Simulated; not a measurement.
Input (PBE/def2-TZVPD):

Input:
```yaml
crystal:
  periodic: [false, false, false]
  atoms:
    - {symbol: C, position_ang: [1.59577276, 0.60735249, -0.00303790]}
    - {symbol: C, position_ang: [0.14939776, 0.86597711, 0.00265968]}
    - {symbol: S, position_ang: [-0.77340361, -0.76710447, -0.00024781]}
    - {symbol: H, position_ang: [-2.01153521, -0.23982881, 0.00574246]}
    - {symbol: H, position_ang: [-0.16070442, 1.40486001, 0.89644844]}
    - {symbol: H, position_ang: [-0.16656328, 1.41134253, -0.88512502]}
    - {symbol: H, position_ang: [2.12416867, 0.42528553, 0.92200877]}
    - {symbol: H, position_ang: [2.11806883, 0.43203467, -0.93284027]}
basis:
  gaussian:
    orbitals: def2-TZVPD
hamiltonian:
  xc: {name: PBE}
magnetization: {spin_polarized: true, initial_magnetization: 1}
output: {forces: true}
```

End of the output:

```
mean field evaluation 16: about -12982.5609 eV, gradient 4.4e-3 eV
mean field evaluation 32: about -12979.4440 eV, gradient 9.5e-6 eV
mean field -12982.56086129 eV, -477.1003117564 hartree, gradient 1.2e-5 eV, S^2 0.753859; 2 other end points of the search recorded, 0 dependent functions left out
the calculation of the forces begins
reference -12982.56091903 eV, -477.1003138785 hartree; 17, 16 occupied and 148, 149 virtual orbitals, 896 factors
Total energy: -12982.56091903 eV, -477.1003138785 hartree
Atom 0 at     1.595773     0.607352    -0.003038 Å, force    -0.251417     0.060006     0.001045 eV/Å
Atom 1 at     0.149398     0.865977     0.002660 Å, force     0.170769    -0.181533    -0.001222 eV/Å
Atom 2 at    -0.773404    -0.767104    -0.000248 Å, force     0.217637    -0.178662    -0.001366 eV/Å
Atom 3 at    -2.011535    -0.239829     0.005742 Å, force    -0.253777     0.116403     0.001258 eV/Å
Atom 4 at    -0.160704     1.404860     0.896448 Å, force    -0.095887     0.133181     0.255864 eV/Å
Atom 5 at    -0.166563     1.411343    -0.885125 Å, force    -0.097565     0.135038    -0.254252 eV/Å
Atom 6 at     2.124169     0.425286     0.922009 Å, force     0.155989    -0.043177     0.263281 eV/Å
Atom 7 at     2.118069     0.432035    -0.932840 Å, force     0.154253    -0.041256    -0.264608 eV/Å
Dipole moment:     0.024000     0.309790     0.001048 e Å
```

It need not be the lowest isomer of its formula.
